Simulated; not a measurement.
The input, for the program:

```yaml
crystal:
  periodic: [false, false, false]
  atoms:
    - {symbol: Mo, position_ang: [0.000000, 0.000000, 0.000000]}
    - {symbol: Ge, position_ang: [0.000000, 0.000000, 2.455200]}
basis:
  gaussian: {orbitals: def2-SVP}
magnetization: {spin_polarized: false, initial_magnetization: 2}
correlation: {method: fic_mrcisd_q, electrons: outside_noble_gas, active_space: {window: {electrons: 10, orbitals: 10}, shells: [{species: Ge, l: s, shell: 4}, {species: Ge, l: p, shell: 4}, {species: Mo, l: s, shell: 5}, {species: Mo, l: d, shell: 4}]}}
```

```sh
$ dft run in.yaml --threads 1 --pin off --events-out ev --progress --plain --max-ram 2393MiB
```

The program prints:

```
1027 factors; integrals over basis functions are off by at most 1.7e-7 eV
mean field evaluation 1: about -58297.9980 eV, gradient 1.1e1 eV
mean field evaluation 2: about -58298.1414 eV, gradient 1.1e1 eV
mean field evaluation 4: about -58298.8235 eV, gradient 8.3e0 eV
mean field evaluation 8: about -58299.1140 eV, gradient 9.8e-1 eV
mean field evaluation 16: about -58299.1640 eV, gradient 1.2e-4 eV
mean field evaluation 32: about -58299.2993 eV, gradient 4.1e-6 eV
mean field evaluation 64: about -58298.4480 eV, gradient 2.6e-5 eV
mean field evaluation 96: about -58298.8390 eV, gradient 2.8e-1 eV
mean field evaluation 128: about -58298.5098 eV, gradient 9.1e-1 eV
mean field evaluation 160: about -58298.5932 eV, gradient 3.3e-2 eV
mean field evaluation 192: about -58298.4790 eV, gradient 7.4e-1 eV
mean field evaluation 224: about -58298.7579 eV, gradient 1.8e0 eV
mean field evaluation 256: about -58297.4857 eV, gradient 1.6e1 eV
mean field evaluation 288: about -58299.2983 eV, gradient 9.0e-2 eV
mean field evaluation 320: about -58297.9232 eV, gradient 1.5e0 eV
mean field evaluation 352: about -58298.9645 eV, gradient 5.7e-4 eV
mean field evaluation 384: about -58299.0445 eV, gradient 1.7e-1 eV
mean field evaluation 416: about -58298.7782 eV, gradient 1.7e0 eV
mean field evaluation 448: about -58299.2840 eV, gradient 9.5e-1 eV
mean field evaluation 480: about -58299.1640 eV, gradient 2.8e-5 eV
mean field -58299.29928661 eV, -2142.4597320984 hartree, gradient 3.6e-6 eV, S^2 2.000000; 28 other end points of the search recorded, 0 dependent functions left out
reference -58299.29928661 eV, -2142.4597320984 hartree; 24, 22 occupied and 39, 41 virtual orbitals, 1027 factors
state -58303.69479707 eV, -2142.6212641286 hartree
contracted CI cycle   1: correlation 0.00000000 eV, 0.0000000000 hartree, residual 1.39e1 eV
contracted CI cycle   2: correlation -3.26365179 eV, -0.1199369911 hartree, residual 2.24e0 eV
contracted CI cycle   3: correlation -3.37074704 eV, -0.1238726690 hartree, residual 5.28e-1 eV
contracted CI cycle   4: correlation -3.37832133 eV, -0.1241510191 hartree, residual 1.97e-1 eV
contracted CI cycle   5: correlation -3.37935052 eV, -0.1241888409 hartree, residual 7.03e-2 eV
contracted CI cycle   6: correlation -3.37947388 eV, -0.1241933744 hartree, residual 2.45e-2 eV
contracted CI cycle   7: correlation -3.37948713 eV, -0.1241938614 hartree, residual 7.28e-3 eV
contracted CI cycle   8: correlation -3.37948847 eV, -0.1241939107 hartree, residual 2.68e-3 eV
contracted CI cycle   9: correlation -3.37948866 eV, -0.1241939175 hartree, residual 9.09e-4 eV
state -58303.69479707 eV, -2142.6212641286 hartree; corrected -58307.34843046 eV, -2142.7555326793 hartree
Total energy: -58307.34843046 eV, -2142.7555326793 hartree
Checks for a lower state left out: starts, orbital_swaps
```

Ran on 1 thread of Arm Neoverse V2, shared host: 47 s wall, 0.59 GiB peak host memory.
